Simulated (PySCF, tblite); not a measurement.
# CH5N: fragmentation of the cation, part 3 of 4

tblite 0.8.0 and PySCF 2.14.0. Atoms count from 0.

### 24 Single point (CH5N): wavefunction

Geometry: PBE0-D3(BJ)/def2-SVP, that of another charge or spin state.

The job: settings as JSON, then the geometry in Å.

```
{"job": {"kind": "sp", "xc": "CCSD(T)", "basis": "ma-def2-TZVP", "grid": 2}, "charge": 0, "multiplicity": 1}
C     -0.583523     0.092329    -0.033803
N      0.804754    -0.110259    -0.006619
H     -1.112519    -0.748239    -0.496823
H     -0.795878     1.033772    -0.598835
H     -0.953748     0.315329     0.988330
H      1.255886    -0.894374    -0.493561
H      1.429952     0.537344     0.489400
```

Level: wavefunction single point, frozen core, gas phase.

What it wrote:

```text
final grid: 49064 points
cycle   1  E = -95.2211250757  dE =  8.137e-02  |g| = 2.564e-01  |ddm| = 1.579e+00
cycle   2  E = -95.2389236670  dE = -1.780e-02  |g| = 7.978e-02  |ddm| = 1.988e-01
cycle   3  E = -95.2404194462  dE = -1.496e-03  |g| = 3.224e-02  |ddm| = 6.257e-02
cycle   4  E = -95.2406744873  dE = -2.550e-04  |g| = 4.535e-03  |ddm| = 2.154e-02
cycle   5  E = -95.2406811291  dE = -6.642e-06  |g| = 1.454e-03  |ddm| = 5.028e-03
cycle   6  E = -95.2406818992  dE = -7.701e-07  |g| = 2.747e-04  |ddm| = 1.525e-03
cycle   7  E = -95.2406819406  dE = -4.141e-08  |g| = 5.983e-05  |ddm| = 4.774e-04
cycle   8  E = -95.2406819435  dE = -2.915e-09  |g| = 1.047e-05  |ddm| = 1.395e-04
converged SCF energy = -95.2406819435
E(HF, exact integrals) = -95.2406986825
E(MP2) = -95.6319119838
E(CCSD) = -95.6574507799
E(CCSD(T)) = -95.6712707283
T1 diagnostic = 0.0086
```

It took 22 s on 1 thread of Arm Neoverse V1, shared host; peak memory 0.82 GiB.

### 25 Single point (CH₄N+): wavefunction

Geometry: PBE0-D3(BJ)/def2-SVP.

The job: settings as JSON, then the geometry in Å.

```
{"job": {"kind": "sp", "xc": "CCSD(T)", "basis": "ma-def2-TZVP", "grid": 2}, "charge": 1, "multiplicity": 1}
C     -0.419890     0.261979     0.178828
N      0.800386    -0.062367     0.017348
H     -0.757233     1.269522    -0.093442
H     -1.128552    -0.467431     0.589801
H      1.149803    -0.994730     0.261088
H      1.489428     0.593937    -0.363795
```

Method: wavefunction single point, frozen core, gas phase.

What it wrote:

```text
final grid: 43688 points
cycle   1  E = -94.3605505040  dE =  5.243e-01  |g| = 4.269e-01  |ddm| = 1.459e+00
cycle   2  E = -94.4168663763  dE = -5.632e-02  |g| = 1.736e-01  |ddm| = 3.497e-01
cycle   3  E = -94.4228886734  dE = -6.022e-03  |g| = 3.461e-02  |ddm| = 1.033e-01
cycle   4  E = -94.4233080310  dE = -4.194e-04  |g| = 1.272e-02  |ddm| = 3.722e-02
cycle   5  E = -94.4233461099  dE = -3.808e-05  |g| = 2.657e-03  |ddm| = 8.477e-03
cycle   6  E = -94.4233506748  dE = -4.565e-06  |g| = 1.147e-03  |ddm| = 3.211e-03
cycle   7  E = -94.4233515452  dE = -8.703e-07  |g| = 3.491e-04  |ddm| = 1.627e-03
cycle   8  E = -94.4233516272  dE = -8.205e-08  |g| = 3.593e-05  |ddm| = 5.954e-04
cycle   9  E = -94.4233516280  dE = -7.744e-10  |g| = 5.896e-06  |ddm| = 6.080e-05
converged SCF energy = -94.4233516280
E(HF, exact integrals) = -94.4233698698
E(MP2) = -94.7712530536
E(CCSD) = -94.7946162583
E(CCSD(T)) = -94.8086481309
T1 diagnostic = 0.0159
```

Run time: 14 s. Hardware: 1 thread of Arm Neoverse V1, shared host; peak memory 0.69 GiB.

### 26 Single point (CH3N+ (doublet)): wavefunction

Geometry: PBE0-D3(BJ)/def2-SVP.

The job: settings as JSON, then the geometry in Å.

```
{"job": {"kind": "sp", "xc": "CCSD(T)", "basis": "ma-def2-TZVP", "grid": 2}, "charge": 1, "multiplicity": 2}
C     -0.459315     0.344235     0.147003
N      0.763708     0.356159     0.022208
H     -1.098954     0.992232    -0.490387
H     -0.949293    -0.316706     0.901829
H      1.719531     0.058532     0.254273
```

With the program's defaults for keys left out, this is: wavefunction single point, frozen core, gas phase.

What it wrote:

```text
final grid: 38320 points
cycle   1  E = -93.6555017721  dE =  5.155e-01  |g| = 3.344e-01  |ddm| = 1.027e+00
cycle   2  E = -93.7364812173  dE = -8.098e-02  |g| = 1.308e-01  |ddm| = 3.088e-01
cycle   3  E = -93.7480103770  dE = -1.153e-02  |g| = 4.943e-02  |ddm| = 8.878e-02
cycle   4  E = -93.7523360605  dE = -4.326e-03  |g| = 2.367e-02  |ddm| = 6.010e-02
cycle   5  E = -93.7536677743  dE = -1.332e-03  |g| = 1.470e-02  |ddm| = 3.071e-02
cycle   6  E = -93.7541864982  dE = -5.187e-04  |g| = 1.044e-02  |ddm| = 1.939e-02
cycle   7  E = -93.7545943455  dE = -4.078e-04  |g| = 8.049e-03  |ddm| = 1.965e-02
cycle   8  E = -93.7550179352  dE = -4.236e-04  |g| = 5.527e-03  |ddm| = 2.724e-02
cycle   9  E = -93.7552980648  dE = -2.801e-04  |g| = 2.285e-03  |ddm| = 3.521e-02
cycle  10  E = -93.7553213466  dE = -2.328e-05  |g| = 7.647e-04  |ddm| = 9.294e-03
cycle  11  E = -93.7553236953  dE = -2.349e-06  |g| = 2.449e-04  |ddm| = 3.530e-03
cycle  12  E = -93.7553238072  dE = -1.119e-07  |g| = 8.467e-05  |ddm| = 5.011e-04
cycle  13  E = -93.7553238174  dE = -1.020e-08  |g| = 2.454e-05  |ddm| = 1.630e-04
cycle  14  E = -93.7553238183  dE = -8.605e-10  |g| = 5.804e-06  |ddm| = 4.432e-05
converged SCF energy = -93.7553238183
E(HF, exact integrals) = -93.7553474637
E(MP2) = -94.0575961946
E(CCSD) = -94.0897706128
E(CCSD(T)) = -94.1031182675
T1 diagnostic = 0.0498
```

It took 57 s on 1 thread of Arm Neoverse V1, shared host; peak memory 2.7 GiB.

### 27 Single point (H₂): wavefunction

Geometry: PBE0-D3(BJ)/def2-SVP.

The job: settings as JSON, then the geometry in Å.

```
{"job": {"kind": "sp", "xc": "CCSD(T)", "basis": "ma-def2-TZVP", "grid": 2}, "charge": 0, "multiplicity": 1}
H     -0.098584     0.061242    -0.000943
H      0.104098    -0.058706     0.722646
```

With the program's defaults for keys left out, this is: wavefunction single point, frozen core, gas phase.

What it wrote:

```text
final grid: 10744 points
cycle   1  E = -1.1311886736  dE = -3.213e-01  |g| = 4.417e-02  |ddm| = 4.609e-01
cycle   2  E = -1.1320830415  dE = -8.944e-04  |g| = 6.878e-03  |ddm| = 3.531e-02
cycle   3  E = -1.1321125023  dE = -2.946e-05  |g| = 7.058e-04  |ddm| = 9.462e-03
cycle   4  E = -1.1321127656  dE = -2.633e-07  |g| = 1.391e-05  |ddm| = 1.192e-03
cycle   5  E = -1.1321127657  dE = -4.487e-11  |g| = 5.189e-07  |ddm| = 7.200e-06
converged SCF energy = -1.1321127657
E(HF, exact integrals) = -1.1321038855
E(MP2) = -1.1599314649
E(CCSD) = -1.1680470112
E(CCSD(T)) = -1.1680470112
T1 diagnostic = 0.0062
```

It took 0.08 s on 1 thread of Arm Neoverse V1, shared host.

### 28 Fragmentation of the cation: CCSD(T)/ma-def2-TZVP

This step combines the energies above: geometries from PBE0-D3(BJ)/def2-SVP, zero-point and thermal terms from PBE0-D3(BJ)/def2-SVP.

The job: settings as JSON, then the geometry in Å.

```
{"job": {"kind": "ms", "cap": 5, "geom": {"xc": "PBE0", "basis": "def2-SVP", "d3": "d3bj", "grid": 1}, "hess": 1, "level": {"xc": "CCSD(T)", "basis": "ma-def2-TZVP"}}, "charge": 0, "multiplicity": 1}
C     -0.551264     0.092027    -0.038787
N      0.865088    -0.068764    -0.286190
H     -1.123929    -0.589768    -0.687920
H     -0.863863     1.113536    -0.308995
H     -0.891357    -0.087770     1.003381
H      1.164729    -1.010593    -0.043493
H      1.403996     0.558845     0.306577
```

Output (the driver's rows laid out field by field):

```text
fragmentation thresholds of the radical cation, CCSD(T)/ma-def2-TZVP // PBE0-D3(BJ)/def2-SVP

row 1
  mz                      30
  route                   bond cut
  ion                     formula CH4N, charge 1, multiplicity 1, smiles C=[NH2+], kept yes, pieces 1, point_group C2v
  lost                    formula H, charge 0, multiplicity 2, smiles [H], kept yes, pieces 1
  threshold_ev            9.9611
  electronic_ev           10.2331
  enthalpy                966.22

row 2
  mz                      29
  route                   H2 lost
  ion                     formula CH3N, charge 1, multiplicity 2, smiles C=[NH+], kept yes, pieces 1, point_group Cs
  lost                    formula H2, charge 0, multiplicity 1, smiles [H][H], kept yes, pieces 1, point_group Dinfh
  threshold_ev            10.7572
  electronic_ev           11.2478
  enthalpy                1046.16
```

It took 6.7 min on 1 thread of Arm Neoverse V1, shared host.

Some single points behind these values are not shown above.

In short:

```csv
quantity,value
vertical ionisation,9.64 eV
adiabatic ionisation,8.88 eV
```

Thresholds above the neutral molecule, for the routes that were computed (an m/z can be reached lower by another route):

| m/z | ion | lost | route | eV |
| --- | --- | --- | --- | --- |
| 30 | C=[NH2+] | [H] | bond cut | 9.96 |
| 29 | C=[NH+] | [H][H] | H2 lost | 10.76 |

### 29 Single point (CH5N): wavefunction

Geometry: PBE0-D3(BJ)/def2-SVP.

The job: settings as JSON, then the geometry in Å.

```
{"job": {"kind": "sp", "xc": "MP2", "basis": "ma-def2-TZVP", "grid": 2}, "charge": 0, "multiplicity": 1}
C     -0.551264     0.092027    -0.038787
N      0.865088    -0.068764    -0.286190
H     -1.123929    -0.589768    -0.687920
H     -0.863863     1.113536    -0.308995
H     -0.891357    -0.087770     1.003381
H      1.164729    -1.010593    -0.043493
H      1.403996     0.558845     0.306577
```

Level: wavefunction single point, frozen core, gas phase.

What it wrote:

```text
final grid: 49064 points
cycle   1  E = -95.2313642716  dE =  3.828e-02  |g| = 2.783e-01  |ddm| = 1.548e+00
cycle   2  E = -95.2519704247  dE = -2.061e-02  |g| = 8.395e-02  |ddm| = 2.936e-01
cycle   3  E = -95.2536658343  dE = -1.695e-03  |g| = 3.026e-02  |ddm| = 7.430e-02
cycle   4  E = -95.2539237144  dE = -2.579e-04  |g| = 6.426e-03  |ddm| = 2.231e-02
cycle   5  E = -95.2539391264  dE = -1.541e-05  |g| = 1.788e-03  |ddm| = 8.059e-03
cycle   6  E = -95.2539410105  dE = -1.884e-06  |g| = 6.407e-04  |ddm| = 3.226e-03
cycle   7  E = -95.2539413000  dE = -2.895e-07  |g| = 2.010e-04  |ddm| = 1.353e-03
cycle   8  E = -95.2539413406  dE = -4.067e-08  |g| = 3.838e-05  |ddm| = 5.333e-04
cycle   9  E = -95.2539413420  dE = -1.384e-09  |g| = 8.225e-06  |ddm| = 1.470e-04
converged SCF energy = -95.2539413420
E(HF, exact integrals) = -95.2539560451
E(MP2) = -95.6443562034
```

Wall time 1.5 s (1 thread of Arm Neoverse V1, shared host).

### 30 Single point (CH5N+ (doublet)): wavefunction

Geometry: PBE0-D3(BJ)/def2-SVP, that of another charge or spin state.

Settings changed since step 29:

```diff
@@ -1,2 +1,2 @@
-{"job": {"kind": "sp", "xc": "MP2", "basis": "ma-def2-TZVP", "grid": 2}, "charge": 0, "multiplicity": 1}
+{"job": {"kind": "sp", "xc": "MP2", "basis": "ma-def2-TZVP", "grid": 2}, "charge": 1, "multiplicity": 2}
 C     -0.551264     0.092027    -0.038787
```

With the program's defaults for keys left out, this is: wavefunction single point, frozen core, gas phase.

What it wrote:

```text
final grid: 49064 points
cycle   1  E = -94.9237820100  dE = -6.031e-02  |g| = 1.843e-01  |ddm| = 3.281e-01
cycle   2  E = -94.9386934433  dE = -1.491e-02  |g| = 9.732e-02  |ddm| = 1.336e-01
cycle   3  E = -94.9433866886  dE = -4.693e-03  |g| = 2.658e-02  |ddm| = 5.159e-02
cycle   4  E = -94.9451760860  dE = -1.789e-03  |g| = 1.084e-02  |ddm| = 4.509e-02
cycle   5  E = -94.9454440243  dE = -2.679e-04  |g| = 4.881e-03  |ddm| = 1.833e-02
cycle   6  E = -94.9454888563  dE = -4.483e-05  |g| = 1.697e-03  |ddm| = 9.180e-03
cycle   7  E = -94.9454933930  dE = -4.537e-06  |g| = 6.876e-04  |ddm| = 3.176e-03
cycle   8  E = -94.9454940879  dE = -6.949e-07  |g| = 2.221e-04  |ddm| = 1.025e-03
cycle   9  E = -94.9454941850  dE = -9.706e-08  |g| = 6.107e-05  |ddm| = 4.382e-04
cycle  10  E = -94.9454941917  dE = -6.711e-09  |g| = 2.336e-05  |ddm| = 1.062e-04
converged SCF energy = -94.9454941917
E(HF, exact integrals) = -94.9454972312
E(MP2) = -95.2841416564
```

Run time: 2.4 s. Hardware: 1 thread of Arm Neoverse V1, shared host.

### 31 Single point (CH₅N): wavefunction

Geometry: PBE0-D3(BJ)/def2-SVP, that of another charge or spin state.

The job: settings as JSON, then the geometry in Å.

```
{"job": {"kind": "sp", "xc": "MP2", "basis": "ma-def2-TZVP", "grid": 2}, "charge": 0, "multiplicity": 1}
C     -0.583523     0.092329    -0.033803
N      0.804754    -0.110259    -0.006619
H     -1.112519    -0.748239    -0.496823
H     -0.795878     1.033772    -0.598835
H     -0.953748     0.315329     0.988330
H      1.255886    -0.894374    -0.493561
H      1.429952     0.537344     0.489400
```

Method: wavefunction single point, frozen core, gas phase.

What it wrote:

```text
final grid: 49064 points
cycle   1  E = -95.2211250757  dE =  8.137e-02  |g| = 2.564e-01  |ddm| = 1.579e+00
cycle   2  E = -95.2389236670  dE = -1.780e-02  |g| = 7.978e-02  |ddm| = 1.988e-01
cycle   3  E = -95.2404194462  dE = -1.496e-03  |g| = 3.224e-02  |ddm| = 6.257e-02
cycle   4  E = -95.2406744873  dE = -2.550e-04  |g| = 4.535e-03  |ddm| = 2.154e-02
cycle   5  E = -95.2406811291  dE = -6.642e-06  |g| = 1.454e-03  |ddm| = 5.028e-03
cycle   6  E = -95.2406818992  dE = -7.701e-07  |g| = 2.747e-04  |ddm| = 1.525e-03
cycle   7  E = -95.2406819406  dE = -4.141e-08  |g| = 5.983e-05  |ddm| = 4.774e-04
cycle   8  E = -95.2406819435  dE = -2.915e-09  |g| = 1.047e-05  |ddm| = 1.395e-04
converged SCF energy = -95.2406819435
E(HF, exact integrals) = -95.2406986825
E(MP2) = -95.6319119437
```

Wall time 1.4 s (1 thread of Arm Neoverse V1, shared host).

### 32 Single point (CH4N+): wavefunction

Geometry: PBE0-D3(BJ)/def2-SVP.

The job: settings as JSON, then the geometry in Å.

```
{"job": {"kind": "sp", "xc": "MP2", "basis": "ma-def2-TZVP", "grid": 2}, "charge": 1, "multiplicity": 1}
C     -0.419890     0.261979     0.178828
N      0.800386    -0.062367     0.017348
H     -0.757233     1.269522    -0.093442
H     -1.128552    -0.467431     0.589801
H      1.149803    -0.994730     0.261088
H      1.489428     0.593937    -0.363795
```

Method: wavefunction single point, frozen core, gas phase.

What it wrote:

```text
final grid: 43688 points
cycle   1  E = -94.3605505040  dE =  5.243e-01  |g| = 4.269e-01  |ddm| = 1.459e+00
cycle   2  E = -94.4168663763  dE = -5.632e-02  |g| = 1.736e-01  |ddm| = 3.497e-01
cycle   3  E = -94.4228886734  dE = -6.022e-03  |g| = 3.461e-02  |ddm| = 1.033e-01
cycle   4  E = -94.4233080310  dE = -4.194e-04  |g| = 1.272e-02  |ddm| = 3.722e-02
cycle   5  E = -94.4233461099  dE = -3.808e-05  |g| = 2.657e-03  |ddm| = 8.477e-03
cycle   6  E = -94.4233506748  dE = -4.565e-06  |g| = 1.147e-03  |ddm| = 3.211e-03
cycle   7  E = -94.4233515452  dE = -8.703e-07  |g| = 3.491e-04  |ddm| = 1.627e-03
cycle   8  E = -94.4233516272  dE = -8.205e-08  |g| = 3.593e-05  |ddm| = 5.954e-04
cycle   9  E = -94.4233516280  dE = -7.744e-10  |g| = 5.896e-06  |ddm| = 6.080e-05
converged SCF energy = -94.4233516280
E(HF, exact integrals) = -94.4233698698
E(MP2) = -94.7712529785
```

It took 1.1 s on 1 thread of Arm Neoverse V1, shared host.

### 33 Single point (CH3N+ (doublet)): wavefunction

Geometry: PBE0-D3(BJ)/def2-SVP.

The job: settings as JSON, then the geometry in Å.

```
{"job": {"kind": "sp", "xc": "MP2", "basis": "ma-def2-TZVP", "grid": 2}, "charge": 1, "multiplicity": 2}
C     -0.459315     0.344235     0.147003
N      0.763708     0.356159     0.022208
H     -1.098954     0.992232    -0.490387
H     -0.949293    -0.316706     0.901829
H      1.719531     0.058532     0.254273
```

Method: wavefunction single point, frozen core, gas phase.

What it wrote:

```text
final grid: 38320 points
cycle   1  E = -93.6555017721  dE =  5.155e-01  |g| = 3.344e-01  |ddm| = 1.027e+00
cycle   2  E = -93.7364812173  dE = -8.098e-02  |g| = 1.308e-01  |ddm| = 3.088e-01
cycle   3  E = -93.7480103770  dE = -1.153e-02  |g| = 4.943e-02  |ddm| = 8.878e-02
cycle   4  E = -93.7523360605  dE = -4.326e-03  |g| = 2.367e-02  |ddm| = 6.010e-02
cycle   5  E = -93.7536677743  dE = -1.332e-03  |g| = 1.470e-02  |ddm| = 3.071e-02
cycle   6  E = -93.7541864982  dE = -5.187e-04  |g| = 1.044e-02  |ddm| = 1.939e-02
cycle   7  E = -93.7545943455  dE = -4.078e-04  |g| = 8.049e-03  |ddm| = 1.965e-02
cycle   8  E = -93.7550179352  dE = -4.236e-04  |g| = 5.527e-03  |ddm| = 2.724e-02
cycle   9  E = -93.7552980648  dE = -2.801e-04  |g| = 2.285e-03  |ddm| = 3.521e-02
cycle  10  E = -93.7553213466  dE = -2.328e-05  |g| = 7.647e-04  |ddm| = 9.294e-03
cycle  11  E = -93.7553236953  dE = -2.349e-06  |g| = 2.449e-04  |ddm| = 3.530e-03
cycle  12  E = -93.7553238072  dE = -1.119e-07  |g| = 8.467e-05  |ddm| = 5.011e-04
cycle  13  E = -93.7553238174  dE = -1.020e-08  |g| = 2.454e-05  |ddm| = 1.630e-04
cycle  14  E = -93.7553238183  dE = -8.605e-10  |g| = 5.804e-06  |ddm| = 4.432e-05
converged SCF energy = -93.7553238183
E(HF, exact integrals) = -93.7553474637
E(MP2) = -94.0575960641
```

Run time: 1.6 s. Hardware: 1 thread of Arm Neoverse V1, shared host.

### 34 Single point (H2): wavefunction

Geometry: PBE0-D3(BJ)/def2-SVP.

The job: settings as JSON, then the geometry in Å.

```
{"job": {"kind": "sp", "xc": "MP2", "basis": "ma-def2-TZVP", "grid": 2}, "charge": 0, "multiplicity": 1}
H     -0.098584     0.061242    -0.000943
H      0.104098    -0.058706     0.722646
```

With the program's defaults for keys left out, this is: wavefunction single point, frozen core, gas phase.

What it wrote:

```text
final grid: 10744 points
cycle   1  E = -1.1311886736  dE = -3.213e-01  |g| = 4.417e-02  |ddm| = 4.609e-01
cycle   2  E = -1.1320830415  dE = -8.944e-04  |g| = 6.878e-03  |ddm| = 3.531e-02
cycle   3  E = -1.1321125023  dE = -2.946e-05  |g| = 7.058e-04  |ddm| = 9.462e-03
cycle   4  E = -1.1321127656  dE = -2.633e-07  |g| = 1.391e-05  |ddm| = 1.192e-03
cycle   5  E = -1.1321127657  dE = -4.487e-11  |g| = 5.189e-07  |ddm| = 7.200e-06
converged SCF energy = -1.1321127657
E(HF, exact integrals) = -1.1321038855
E(MP2) = -1.1599314647
```

Run time: 0.03 s. Hardware: 1 thread of Arm Neoverse V1, shared host.

### 35 Fragmentation of the cation: MP2/ma-def2-TZVP

This step combines the energies above: geometries from PBE0-D3(BJ)/def2-SVP, zero-point and thermal terms from PBE0-D3(BJ)/def2-SVP.

The job: settings as JSON, then the geometry in Å.

```
{"job": {"kind": "ms", "cap": 5, "geom": {"xc": "PBE0", "basis": "def2-SVP", "d3": "d3bj", "grid": 1}, "hess": 1, "level": {"xc": "MP2", "basis": "ma-def2-TZVP"}}, "charge": 0, "multiplicity": 1}
C     -0.551264     0.092027    -0.038787
N      0.865088    -0.068764    -0.286190
H     -1.123929    -0.589768    -0.687920
H     -0.863863     1.113536    -0.308995
H     -0.891357    -0.087770     1.003381
H      1.164729    -1.010593    -0.043493
H      1.403996     0.558845     0.306577
```

Output (the driver's rows laid out field by field):

```text
fragmentation thresholds of the radical cation, MP2/ma-def2-TZVP // PBE0-D3(BJ)/def2-SVP

row 1
  mz                      30
  route                   bond cut
  ion                     formula CH4N, charge 1, multiplicity 1, smiles C=[NH2+], kept yes, pieces 1, point_group C2v
  lost                    formula H, charge 0, multiplicity 2, smiles [H], kept yes, pieces 1
  threshold_ev            9.8858
  electronic_ev           10.1578
  enthalpy                958.96

row 2
  mz                      29
  route                   H2 lost
  ion                     formula CH3N, charge 1, multiplicity 2, smiles C=[NH+], kept yes, pieces 1, point_group Cs
  lost                    formula H2, charge 0, multiplicity 1, smiles [H][H], kept yes, pieces 1, point_group Dinfh
  threshold_ev            11.1239
  electronic_ev           11.6146
  enthalpy                1081.55
```

Wall time 11 s (1 thread of Arm Neoverse V1, shared host).

Some single points behind these values are not shown above.

Key values:

| quantity | value |
| --- | --- |
| vertical ionisation | 9.80 eV |
| adiabatic ionisation | 9.04 eV |

Thresholds above the neutral molecule, for the routes that were computed (an m/z can be reached lower by another route):

| m/z | ion | lost | route | eV |
| --- | --- | --- | --- | --- |
| 30 | C=[NH2+] | [H] | bond cut | 9.89 |
| 29 | C=[NH+] | [H][H] | H2 lost | 11.12 |

### 36 Single point (CH5N): HF/ma-def2-TZVP

Geometry: PBE0-D3(BJ)/def2-SVP.

The job: settings as JSON, then the geometry in Å.

```
{"job": {"kind": "sp", "xc": "HF", "basis": "ma-def2-TZVP", "grid": 2}, "charge": 0, "multiplicity": 1}
C     -0.551264     0.092027    -0.038787
N      0.865088    -0.068764    -0.286190
H     -1.123929    -0.589768    -0.687920
H     -0.863863     1.113536    -0.308995
H     -0.891357    -0.087770     1.003381
H      1.164729    -1.010593    -0.043493
H      1.403996     0.558845     0.306577
```

What it wrote:

```text
final grid: 49064 points
cycle   1  E = -95.2313642716  dE =  3.828e-02  |g| = 2.783e-01  |ddm| = 1.548e+00
cycle   2  E = -95.2519704247  dE = -2.061e-02  |g| = 8.395e-02  |ddm| = 2.936e-01
cycle   3  E = -95.2536658343  dE = -1.695e-03  |g| = 3.026e-02  |ddm| = 7.430e-02
cycle   4  E = -95.2539237144  dE = -2.579e-04  |g| = 6.426e-03  |ddm| = 2.231e-02
cycle   5  E = -95.2539391264  dE = -1.541e-05  |g| = 1.788e-03  |ddm| = 8.059e-03
cycle   6  E = -95.2539410105  dE = -1.884e-06  |g| = 6.407e-04  |ddm| = 3.226e-03
cycle   7  E = -95.2539413000  dE = -2.895e-07  |g| = 2.010e-04  |ddm| = 1.353e-03
cycle   8  E = -95.2539413406  dE = -4.067e-08  |g| = 3.838e-05  |ddm| = 5.333e-04
cycle   9  E = -95.2539413420  dE = -1.384e-09  |g| = 8.225e-06  |ddm| = 1.470e-04
converged SCF energy = -95.2539413420
```

Wall time 0.31 s (1 thread of Arm Neoverse V1, shared host).

### 37 Single point (CH5N+ (doublet)): HF/ma-def2-TZVP

Geometry: PBE0-D3(BJ)/def2-SVP, that of another charge or spin state.

Settings changed since step 36:

```diff
@@ -1,2 +1,2 @@
-{"job": {"kind": "sp", "xc": "HF", "basis": "ma-def2-TZVP", "grid": 2}, "charge": 0, "multiplicity": 1}
+{"job": {"kind": "sp", "xc": "HF", "basis": "ma-def2-TZVP", "grid": 2}, "charge": 1, "multiplicity": 2}
 C     -0.551264     0.092027    -0.038787
```

What it wrote:

```text
final grid: 49064 points
cycle   1  E = -94.9237820100  dE = -6.031e-02  |g| = 1.843e-01  |ddm| = 3.281e-01
cycle   2  E = -94.9386934433  dE = -1.491e-02  |g| = 9.732e-02  |ddm| = 1.336e-01
cycle   3  E = -94.9433866886  dE = -4.693e-03  |g| = 2.658e-02  |ddm| = 5.159e-02
cycle   4  E = -94.9451760860  dE = -1.789e-03  |g| = 1.084e-02  |ddm| = 4.509e-02
cycle   5  E = -94.9454440243  dE = -2.679e-04  |g| = 4.881e-03  |ddm| = 1.833e-02
cycle   6  E = -94.9454888563  dE = -4.483e-05  |g| = 1.697e-03  |ddm| = 9.180e-03
cycle   7  E = -94.9454933930  dE = -4.537e-06  |g| = 6.876e-04  |ddm| = 3.176e-03
cycle   8  E = -94.9454940879  dE = -6.949e-07  |g| = 2.221e-04  |ddm| = 1.025e-03
cycle   9  E = -94.9454941850  dE = -9.706e-08  |g| = 6.107e-05  |ddm| = 4.382e-04
cycle  10  E = -94.9454941917  dE = -6.711e-09  |g| = 2.336e-05  |ddm| = 1.062e-04
converged SCF energy = -94.9454941917
```

Run time: 0.39 s. Hardware: 1 thread of Arm Neoverse V1, shared host.

(Part 3 of 4 ends here.)
